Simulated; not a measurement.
The multiplicity was assumed; other spin states weren't computed. The geometry has Th symmetry (within 0.05 Å) and had no frequency check at the DFT level, so a distortion to lower symmetry isn't ruled out.

B3LYP has the VWN-RPA correlation part, as in Gaussian. 

FeH12O6 (charge +3), start 2 (charge 3, multiplicity 6)

All values below come from an electronic-structure code with B3LYP-D3(BJ)/def2-TZVP // r2SCAN-D4/def2-SVP.

```yaml
highest_occupied_spin_orbital: -23.34 eV
charge on the central atom (Mulliken): 1.04 e
total_energy: -46844.79 eV
cost: around 50 core-seconds (rough)
```

Bonded distances (Å): Fe1–O2 2.044, Fe1–O5 2.044, Fe1–O8 2.044, Fe1–O11 2.044, Fe1–O14 2.044, Fe1–O17 2.044, O2–H3 0.981, O2–H4 0.981, O5–H6 0.981, O5–H7 0.981, O8–H9 0.981, O8–H10 0.981, O11–H12 0.981, O11–H13 0.981, O14–H15 0.981, O14–H16 0.981, O17–H18 0.981, O17–H19 0.981. Angles (°): O2–Fe1–O5 180.0, O2–Fe1–O8 90.0, O2–Fe1–O11 90.0, O2–Fe1–O14 90.0, O2–Fe1–O17 90.0, O5–Fe1–O8 90.0, O5–Fe1–O11 90.0, O5–Fe1–O14 90.0, O5–Fe1–O17 90.0, O8–Fe1–O11 180.0, O8–Fe1–O14 90.0, O8–Fe1–O17 90.0, O11–Fe1–O14 90.0, O11–Fe1–O17 90.0, O14–Fe1–O17 180.0, Fe1–O2–H3 126.9, Fe1–O2–H4 126.9, H3–O2–H4 106.2, Fe1–O5–H6 126.9, Fe1–O5–H7 126.9, H6–O5–H7 106.2, Fe1–O8–H9 126.9, Fe1–O8–H10 126.9, H9–O8–H10 106.2, Fe1–O11–H12 126.9, Fe1–O11–H13 126.9, H12–O11–H13 106.2, Fe1–O14–H15 126.9, Fe1–O14–H16 126.9, H15–O14–H16 106.2, Fe1–O17–H18 126.9, Fe1–O17–H19 126.9, H18–O17–H19 106.2.
Charge +3, spin multiplicity 6.
